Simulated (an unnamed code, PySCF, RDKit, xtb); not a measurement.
**Solving C2OS, step by step**

Task: start from the formula C2OS, draw up candidate structures, narrow them down in stages, and characterise the one that lies lowest at 298.15 K.

Plan: many cheap relaxations first (GFN2-xTB), then density-functional screening, relaxation at B3LYP-D3(BJ)/def2-SVP, vibrations and a final energy. The numbers are computed, not measured.

4 further runs of the same task are left out: 4 set aside as unsound or not needed.

### Step 1. Possible bonding patterns

All bonding patterns within simple valence rules are listed by program: one Lewis structure each, at most two rings and one unusual centre or charged pair. O–O, O–halogen and N–halogen bonds and N–N–N chains are not drawn. That gives 5 candidates.

| label | SMILES | spin |
| --- | --- | --- |
| c041 | S=C1[C]O1 | singlet |
| c451 | S=C1[C]O1 | triplet |
| c485 | [C]=C1OS1 | triplet |
| c783 | O=C=C=S | singlet |
| c998 | [C]=C1OS1 | singlet |

Candidates are built by distance geometry, with a force field where one applies, in up to four conformers (letters a to d). 16 starts with atoms placed at random are added, to find patterns that the rules miss.

### Step 2. Cheap relaxation of all starts

All 21 starts are relaxed the same way. One of them, c980 (atoms placed at random), in full:

The input, start.xyz:

```xyz
4
c980
C      0.036500     0.593360     0.973080
C     -1.393140    -0.584010    -0.418600
O      0.135710    -0.920930     0.024730
S      1.212800     0.116390    -0.406270
```

Run with:

```console
$ xtb start.xyz --gfn 2 --opt
```

What it wrote, cut to the lines that bear on the results:

```text
* xtb version 6.7.1
[...]
          :  # basis functions                  22          :
[...]
          :  # electrons                        20          :
[...]
          :  Hamiltonian                  GFN2-xTB          :
[...]
          :  net charge                          0          :
          :  unpaired electrons                  0          :
[...]
   *** convergence criteria satisfied after 20 iterations ***
[...]
   *** GEOMETRY OPTIMIZATION CONVERGED AFTER 14 ITERATIONS ***
[...]
   *** convergence criteria satisfied after 3 iterations ***
[...]
         ::                     SUMMARY                     ::
         :::::::::::::::::::::::::::::::::::::::::::::::::::::
         :: total energy             -11.331258690732 Eh    ::
         :: gradient norm              0.000897092116 Eh/a0 ::
         :: HOMO-LUMO gap              1.310455334669 eV    ::
         ::.................................................::
         :: SCC energy               -11.403063318844 Eh    ::
         :: -> isotropic ES            0.001340274462 Eh    ::
         :: -> anisotropic ES          0.000918535728 Eh    ::
         :: -> anisotropic XC          0.006461036795 Eh    ::
         :: -> dispersion             -0.002281872463 Eh    ::
         :: repulsion energy           0.071804628112 Eh    ::
         :: add. restraining           0.000000000000 Eh    ::
         :: total charge              -0.000000000000 e     ::
         :::::::::::::::::::::::::::::::::::::::::::::::::::::
[...]
        10        2.0000           -0.3993191             -10.8660 (HOMO)
        11                         -0.3511607              -9.5556 (LUMO)
[...]
          | TOTAL ENERGY              -11.331258690732 Eh   |
          | GRADIENT NORM               0.000897092116 Eh/α |
          | HOMO-LUMO GAP               1.310455334669 eV   |
           -------------------------------------------------
[...]
```

### Step 3. The minima found

21 of the 21 relaxations converged; 9 ended on a minimum already found. 12 distinct structures remain:

```csv
label,start,SMILES after,spin,energy (kcal/mol),note
c070,random and drawn,O=C=C=S,singlet,0.0,
c041a,drawn,S=C1[C]O1,singlet,52.3,
c314,random,[C-]#[O+].[C-]#[S+],singlet,65.1,fell apart
c844,random,[C-]#[O+].[C-]#[S+],singlet,65.1,fell apart
c676,random,[O]1[C]2[S][C]12 ‡,singlet,65.9,
c056,random,[C-]#[O+].[C-]#[S+],singlet,65.9,fell apart
c102,random and drawn,[C]=C1OS1,singlet,78.6,
c451a,drawn,S=C1[C]O1,triplet,80.2,
c485a,drawn,[C][C][O][S] ‡,triplet,82.7,bonds changed
c598,random,[C]12[C]3[O]1[S]23 ‡,singlet,89.4,
c980,random,[c-]1c2s[o+]1-2,singlet,103.4,
c672,random,[S][O]1[C][C]1 ‡,singlet,130.5,
```

‡ marks the bonded skeleton alone, with all bonds drawn single: no Lewis structure was assigned that passes a check against the bond lengths.

GFN2-xTB has no spin polarisation, so it can't rank spin states and is rough for open shells.

### Step 4. Screening with a density functional

A choice of the minima (the low ones first, few conformers of a pattern, up to a cap) and the lowest that fell apart get a single point at r2SCAN-D4/def2-SVP on the tight-binding geometry, and one at HF/STO-3G for comparison. The lowest singlets are also tried as triplets at the same geometry (label ending in t). The first, c070:

The input, input.yaml:

```yaml
crystal:
  periodic: [false, false, false]
  atoms:
    - {symbol: C, position_ang: [0.444374, -0.629044, 0.016669]}
    - {symbol: C, position_ang: [0.174907, 0.333654, 0.795621]}
    - {symbol: O, position_ang: [0.693327, -1.521329, -0.704982]}
    - {symbol: S, position_ang: [-0.160317, 1.544098, 1.772062]}
basis:
  gaussian:
    orbitals: def2-SVP
hamiltonian:
  xc: {name: r2SCAN}
  dispersion: d4
scf:
  lower_state_search: "off"
```

Run with:

```console
$ dft run input.yaml --threads 1 --pin off --max-ram 2610MiB --events-out events.jsonl --progress --plain --runs-dir runs
```

What it wrote, cut to the lines that bear on the results:

```text
Warning: RAYON_NUM_THREADS=1 ignored (pool sized by the plan → 1); use --threads N
Functional definition: r2SCAN
  name "r2SCAN"
[...]
664 factors; their error is unknown
[...]
mean field -14943.90431407 eV, -549.1783541998 hartree, gradient 6.5e-6 eV, S^2 0.000000; 0 other end points of the search recorded, 0 dependent functions left out
reference -14943.90431867 eV, -549.1783543689 hartree; 18, 18 occupied and 42, 42 virtual orbitals, 664 factors
Total energy: -14943.92254886 eV, -549.1790243162 hartree
Checks for a lower state left out: stability, starts, cluster_reference, orbital_swaps, neighbouring_geometries, increment
```

Run time: 6.6 s. Hardware: 1 thread of Intel Xeon Platinum 8488C (Sapphire Rapids), shared host.

Relative energies in kcal/mol, each column from its lowest structure that stays in one piece:

| label | SMILES | spin | GFN2-xTB | HF/STO-3G | r2SCAN-D4/def2-SVP |
| --- | --- | --- | --- | --- | --- |
| c070t | O=C=C=S | triplet | – | – | 0.0 |
| c070 | O=C=C=S | singlet | 0.0 | 0.0 | 20.9 |
| c314 | [C-]#[O+].[C-]#[S+] | singlet | 65.1 | -14.0 | 32.6 |
| c041a | S=C1[C]O1 | singlet | 52.3 | 19.2 | 64.5 |
| c041at | S=C1[C]O1 | triplet | – | – | 87.1 |
| c676 | [O]1[C]2[S][C]12 ‡ | singlet | 65.9 | 56.8 | 109.4 |
| c102 | [C]=C1OS1 | singlet | 78.6 | 70.3 | 125.9 |
| c676t | [O]1[C]2[S][C]12 ‡ | triplet | – | – | 139.2 |

‡ marks the bonded skeleton alone, with all bonds drawn single: no Lewis structure was assigned that passes a check against the bond lengths.

### Step 5. Relaxing the best candidates

3 candidates are relaxed at B3LYP-D3(BJ)/def2-SVP (chosen among the lowest in one piece, with other spins of them). The first, c070t:

The input, run.py:

```python
from pyscf import gto, dft
from pyscf.geomopt.geometric_solver import kernel as optimise

molecule = gto.M(
    atom='''
C        0.444374      -0.629044       0.016669
C        0.174907       0.333654       0.795621
O        0.693327      -1.521329      -0.704982
S       -0.160317       1.544098       1.772062
''',
    max_memory=1860,
    verbose=3,
    spin=2,
    basis='def2-svp',
)

mf = dft.UKS(molecule)
mf.xc = 'b3lyp'
mf = mf.density_fit(auxbasis='def2-universal-jkfit')
mf.max_cycle = 100
mf.grids.level = 4
mf.conv_tol = 1e-10
mf.disp = 'd3bj'
converged, mol_eq = optimise(mf, maxsteps=100, convergence_set='GAU_TIGHT')
print('converged:', converged)
print(mol_eq.tostring())

mf.reset(mol_eq)
molecule = mol_eq
mf.kernel()
if not mf.converged:
    mf = mf.newton().run(mf.mo_coeff, mf.mo_occ)
e_final = mf.e_tot
print('E(%s) = %.9f' % ('B3LYP', e_final))
```

Run with:

```console
$ OMP_NUM_THREADS=1 python run.py
```

What it wrote:

```text
#|     Arguments passed to driver run_optimizer():      |#
convergence_set           GAU_TIGHT
maxiter                   100
----------------------------------------------------------
Custom engine selected.
Bonds will be generated from interatomic distances less than 1.20 times sum of covalent radii
12 internal coordinates being used (instead of 12 Cartesians)
Internal coordinate system (atoms numbered from 1):
Distance 1-2
Distance 1-3
Distance 2-4
LinearAngleX 2-1-3
LinearAngleY 2-1-3
LinearAngleX 1-2-4
LinearAngleY 1-2-4
Translation-X 1-4
Translation-Y 1-4
Translation-Z 1-4
Rotation-A 1-4
Rotation-B 1-4
Rotation-C 1-4
> ===== Optimization Info: ====
> Job type: Energy minimization
> Maximum number of optimization cycles: 100
> Initial / maximum trust radius (Angstrom): 0.100 / 0.300
> Convergence Criteria:
> Will converge when all 5 criteria are reached:
>  |Delta-E| < 1.00e-06
>  RMS-Grad  < 1.00e-05
>  Max-Grad  < 1.50e-05
>  RMS-Disp  < 4.00e-05
>  Max-Disp  < 6.00e-05
> === End Optimization Info ===

Geometry optimization cycle 1
Cartesian coordinates (Angstrom)
 Atom        New coordinates             dX        dY        dZ
   C   0.444374  -0.629044   0.016669    0.000000  0.000000  0.000000
   C   0.174907   0.333654   0.795621    0.000000  0.000000  0.000000
   O   0.693327  -1.521329  -0.704982    0.000000  0.000000  0.000000
   S  -0.160317   1.544098   1.772062    0.000000  0.000000  0.000000

WARN: Mole.unit (angstrom) is changed to Bohr

WARN: HOMO -0.21717506540489 >= LUMO -0.217175149233063

converged SCF energy = -549.33534934246  <S^2> = 2.0100369  2S+1 = 3.0066838
--------------- DFUKS_Scanner gradients ---------------
         x                y                z
0 C    -0.0044567412     0.0161502198     0.0130397898
1 C     0.0076534561    -0.0277037814    -0.0223410043
2 O    -0.0023621184     0.0084341001     0.0068142066
3 S    -0.0008273635     0.0031174643     0.0024830634
----------------------------------------------
cycle 1: E = -549.335349342  dE = -549.335  norm(grad) = 0.043768
Step    0 : Gradient = 2.188e-02/3.640e-02 (rms/max) Energy = -549.3353493425
Hessian Eigenvalues: 5.00000e-02 5.00000e-02 5.00000e-02 ... 5.30169e-01 7.71432e-01 1.18887e+00

Geometry optimization cycle 2
Cartesian coordinates (Angstrom)
 Atom        New coordinates             dX        dY        dZ
   C   0.446139  -0.635718   0.011243    0.001765 -0.006674 -0.005426
   C   0.172220   0.343973   0.803736   -0.002687  0.010319  0.008115
   O   0.696028  -1.531897  -0.713309    0.002701 -0.010568 -0.008327
   S  -0.162403   1.551106   1.777866   -0.002086  0.007008  0.005804
converged SCF energy = -549.336066679816  <S^2> = 2.0099362  2S+1 = 3.0066169
--------------- DFUKS_Scanner gradients ---------------
         x                y                z
0 C     0.0000885502    -0.0001426544    -0.0001423754
1 C     0.0001184089    -0.0006643859    -0.0004855558
2 O     0.0001172820    -0.0004336228    -0.0003532256
3 S    -0.0003170013     0.0012386896     0.0009773133
----------------------------------------------
cycle 2: E = -549.33606668  dE = -0.000717337  norm(grad) = 0.00191212
Step    1 : Displace = 1.153e-02/1.378e-02 (rms/max) Trust = 1.000e-01 (=) Grad = 9.561e-04/1.609e-03 (rms/max) E (change) = -549.3360666798 (-7.173e-04) Quality = 0.963
Hessian Eigenvalues: 4.99999e-02 5.00000e-02 5.00000e-02 ... 5.18551e-01 7.97110e-01 1.19676e+00

Geometry optimization cycle 3
Cartesian coordinates (Angstrom)
 Atom        New coordinates             dX        dY        dZ
   C   0.445920  -0.635263   0.011615   -0.000219  0.000456  0.000372
   C   0.172289   0.344197   0.803765    0.000069  0.000224  0.000028
   O   0.695655  -1.531358  -0.712716   -0.000373  0.000538  0.000593
   S  -0.162182   1.549970   1.777033    0.000221 -0.001136 -0.000833
converged SCF energy = -549.33606986949  <S^2> = 2.0099376  2S+1 = 3.0066177
--------------- DFUKS_Scanner gradients ---------------
         x                y                z
0 C     0.0000414455     0.0000083554    -0.0000217013
1 C    -0.0000255272    -0.0001044361    -0.0000416128
2 O     0.0000067748    -0.0000396995    -0.0000308858
3 S    -0.0000154891     0.0001337935     0.0000903554
----------------------------------------------
cycle 3: E = -549.336069869  dE = -3.18967e-06  norm(grad) = 0.000210783
Step    2 : Displace = 8.967e-04/1.483e-03 (rms/max) Trust = 1.414e-01 (+) Grad = 1.054e-04/1.622e-04 (rms/max) E (change) = -549.3360698695 (-3.190e-06) Quality = 1.100
Hessian Eigenvalues: 4.99612e-02 5.00000e-02 5.00000e-02 ... 4.79469e-01 7.87884e-01 1.19233e+00

Geometry optimization cycle 4
Cartesian coordinates (Angstrom)
 Atom        New coordinates             dX        dY        dZ
   C   0.445788  -0.635200   0.011695   -0.000132  0.000062  0.000080
   C   0.172359   0.344338   0.803750    0.000070  0.000142 -0.000014
   O   0.695423  -1.531350  -0.712566   -0.000232  0.000008  0.000150
   S  -0.162228   1.549852   1.776999   -0.000046 -0.000118 -0.000034
converged SCF energy = -549.336069920453  <S^2> = 2.0099377  2S+1 = 3.0066178
--------------- DFUKS_Scanner gradients ---------------
         x                y                z
0 C     0.0000319783     0.0000196105    -0.0000105913
1 C    -0.0000384761    -0.0000199369     0.0000188757
2 O    -0.0000027565    -0.0000040295    -0.0000004908
3 S     0.0000164569     0.0000023655    -0.0000116408
----------------------------------------------
cycle 4: E = -549.33606992  dE = -5.09636e-08  norm(grad) = 6.47268e-05
Step    3 : Displace = 1.479e-04/1.980e-04 (rms/max) Trust = 2.000e-01 (+) Grad = 3.236e-05/4.727e-05 (rms/max) E (change) = -549.3360699205 (-5.096e-08) Quality = 1.138
Hessian Eigenvalues: 4.64695e-02 5.00000e-02 5.00000e-02 ... 5.98310e-01 8.23218e-01 1.20101e+00

Geometry optimization cycle 5
Cartesian coordinates (Angstrom)
 Atom        New coordinates             dX        dY        dZ
   C   0.445623  -0.635178   0.011769   -0.000166  0.000022  0.000074
   C   0.172424   0.344485   0.803736    0.000066  0.000147 -0.000015
   O   0.695147  -1.531395  -0.712436   -0.000276 -0.000045  0.000130
   S  -0.162308   1.549855   1.777054   -0.000080  0.000003  0.000055
converged SCF energy = -549.336069936678  <S^2> = 2.0099377  2S+1 = 3.0066178
--------------- DFUKS_Scanner gradients ---------------
         x                y                z
0 C     0.0000253899     0.0000138606    -0.0000108379
1 C    -0.0000317098    -0.0000017939     0.0000246160
2 O    -0.0000055786     0.0000103407     0.0000114905
3 S     0.0000191024    -0.0000244017    -0.0000291206
----------------------------------------------
cycle 5: E = -549.336069937  dE = -1.62246e-08  norm(grad) = 6.81714e-05
Step    4 : Displace = 1.201e-04/1.930e-04 (rms/max) Trust = 2.828e-01 (+) Grad = 3.409e-05/4.252e-05 (rms/max) E (change) = -549.3360699367 (-1.622e-08) Quality = 1.379
Hessian Eigenvalues: 2.24439e-02 5.00000e-02 5.00000e-02 ... 6.33448e-01 8.78488e-01 1.26929e+00

Geometry optimization cycle 6
Cartesian coordinates (Angstrom)
 Atom        New coordinates             dX        dY        dZ
   C   0.445115  -0.635146   0.011991   -0.000507  0.000032  0.000222
   C   0.172549   0.344878   0.803729    0.000125  0.000393 -0.000007
   O   0.694340  -1.531548  -0.712095   -0.000807 -0.000152  0.000341
   S  -0.162530   1.549972   1.777252   -0.000221  0.000117  0.000198
converged SCF energy = -549.336069956717  <S^2> = 2.0099378  2S+1 = 3.0066179
--------------- DFUKS_Scanner gradients ---------------
         x                y                z
0 C     0.0000037338     0.0000096855     0.0000004416
1 C    -0.0000068920     0.0000207428     0.0000189268
2 O    -0.0000005415     0.0000066971     0.0000074845
3 S     0.0000109071    -0.0000391327    -0.0000307227
----------------------------------------------
cycle 6: E = -549.336069957  dE = -2.00392e-08  norm(grad) = 6.03267e-05
Step    5 : Displace = 2.969e-04/4.905e-04 (rms/max) Trust = 3.000e-01 (+) Grad = 3.016e-05/5.093e-05 (rms/max) E (change) = -549.3360699567 (-2.004e-08) Quality = 0.826
Hessian Eigenvalues: 1.65258e-02 5.00000e-02 5.00000e-02 ... 6.21174e-01 8.62283e-01 1.25447e+00

Geometry optimization cycle 7
Cartesian coordinates (Angstrom)
 Atom        New coordinates             dX        dY        dZ
   C   0.444853  -0.635147   0.012109   -0.000263 -0.000001  0.000118
   C   0.172522   0.345016   0.803769   -0.000028  0.000138  0.000040
   O   0.693955  -1.531608  -0.711949   -0.000385 -0.000060  0.000146
   S  -0.162597   1.550101   1.777345   -0.000067  0.000129  0.000093
converged SCF energy = -549.336069958439  <S^2> = 2.0099378  2S+1 = 3.0066179
--------------- DFUKS_Scanner gradients ---------------
         x                y                z
0 C    -0.0000012228    -0.0000017565    -0.0000016544
1 C     0.0000045183     0.0000134005     0.0000054608
2 O     0.0000025217     0.0000031700     0.0000025249
3 S     0.0000013902    -0.0000168314    -0.0000102157
----------------------------------------------
cycle 7: E = -549.336069958  dE = -1.72156e-09  norm(grad) = 2.54852e-05
Step    6 : Displace = 7.466e-05/1.070e-04 (rms/max) Trust = 3.000e-01 (=) Grad = 1.274e-05/1.974e-05 (rms/max) E (change) = -549.3360699584 (-1.722e-09) Quality = 0.373
Hessian Eigenvalues: 1.04862e-02 4.99999e-02 5.00000e-02 ... 5.67615e-01 8.48939e-01 1.23915e+00

Geometry optimization cycle 8
Cartesian coordinates (Angstrom)
 Atom        New coordinates             dX        dY        dZ
   C   0.444539  -0.635144   0.012257   -0.000314  0.000003  0.000148
   C   0.172401   0.345126   0.803857   -0.000121  0.000110  0.000088
   O   0.693519  -1.531654  -0.711785   -0.000436 -0.000046  0.000163
   S  -0.162626   1.550285   1.777429   -0.000030  0.000184  0.000084
converged SCF energy = -549.336069957407  <S^2> = 2.0099377  2S+1 = 3.0066178
--------------- DFUKS_Scanner gradients ---------------
         x                y                z
0 C    -0.0000049863    -0.0000058896     0.0000007975
1 C     0.0000135482    -0.0000032448    -0.0000118409
2 O     0.0000048426     0.0000010865    -0.0000017542
3 S    -0.0000061990     0.0000060136     0.0000088900
----------------------------------------------
cycle 8: E = -549.336069957  dE = 1.03159e-09  norm(grad) = 2.3996e-05
Step    7 : Displace = 3.535e-05/5.272e-05 (rms/max) Trust = 3.000e-01 (=) Grad = 1.200e-05/1.828e-05 (rms/max) E (change) = -549.3360699574 (+1.032e-09) Quality = -0.333
Poor-quality step dominated by net translation/rotation detected; will project out net forces and torques past this point.
Hessian Eigenvalues: 4.53388e-03 4.99990e-02 5.00000e-02 ... 7.23810e-01 9.72152e-01 1.27532e+00

Geometry optimization cycle 9
Cartesian coordinates (Angstrom)
 Atom        New coordinates             dX        dY        dZ
   C   0.444512  -0.635142   0.012272   -0.000027  0.000001  0.000015
   C   0.172362   0.345120   0.803878   -0.000038 -0.000006  0.000021
   O   0.693489  -1.531651  -0.711775   -0.000031  0.000003  0.000010
   S  -0.162613   1.550310   1.777428    0.000013  0.000025 -0.000001
converged SCF energy = -549.336069958146  <S^2> = 2.0099377  2S+1 = 3.0066179
--------------- DFUKS_Scanner gradients ---------------
         x                y                z
0 C    -0.0000044404    -0.0000038477     0.0000020207
1 C     0.0000112217    -0.0000011913    -0.0000088810
2 O     0.0000057117    -0.0000023634    -0.0000047544
3 S    -0.0000052882     0.0000053650     0.0000077032
----------------------------------------------
cycle 9: E = -549.336069958  dE = -7.38964e-10  norm(grad) = 2.05359e-05
Step    8 : Displace = 1.817e-05/2.926e-05 (rms/max) Trust = 1.767e-05 (-) Grad = 9.786e-06/1.235e-05 (rms/max) E (change) = -549.3360699581 (-7.390e-10) Quality = 0.676
Hessian Eigenvalues: 4.53388e-03 4.99990e-02 5.00000e-02 ... 7.23810e-01 9.72152e-01 1.27532e+00
Converged! =D

converged: True
C           0.44451189       -0.63514230        0.01227162
C           0.17236232        0.34511998        0.80387847
O           0.69348866       -1.53165143       -0.71177525
S          -0.16261293        1.55030996        1.77742800

WARN: HOMO -0.21341713107319 >= LUMO -0.213417137721779

converged SCF energy = -549.336069958135  <S^2> = 2.0099378  2S+1 = 3.0066179
E(B3LYP) = -549.336069958
```

Energy change by step (eV): 0.0000, -0.0195, -0.0196, -0.0196, -0.0196, -0.0196, -0.0196, -0.0196, -0.0196.

After the run. Bond lengths: C1–C2 1.289 Å, C1–O3 1.179 Å, C2–S4 1.585 Å. Angles: C1–C2–S4 180.0°, C2–C1–O3 180.0°.

### Step 6. The relaxed candidates

```csv
label,spin,r2SCAN-D4/def2-SVP (kcal/mol),"B3LYP-D3(BJ)/def2-SVP, relaxed (kcal/mol)"
c070t,triplet,0.0,0.0
c070,singlet,20.9,17.4
c041a,singlet,64.5,62.3
```

c070t: Bond lengths: C1–C2 1.289 Å, C1–O3 1.179 Å, C2–S4 1.585 Å. Angles: C1–C2–S4 180.0°, C2–C1–O3 180.0°.

c070: Bond lengths: C1–C2 1.293 Å, C1–O3 1.180 Å, C2–S4 1.585 Å. Angles: C1–C2–S4 179.9°, C2–C1–O3 179.9°.

c041a: Bond lengths: C1–C2 1.445 Å, C1–O3 1.402 Å, C2–O3 1.347 Å, C1–S4 1.589 Å. Angles: C1–C2–O3 60.2°, C2–C1–O3 56.4°, C2–C1–S4 165.4°, O3–C1–S4 138.2°, C1–O3–C2 63.4°.

[end of part 1 of 2]
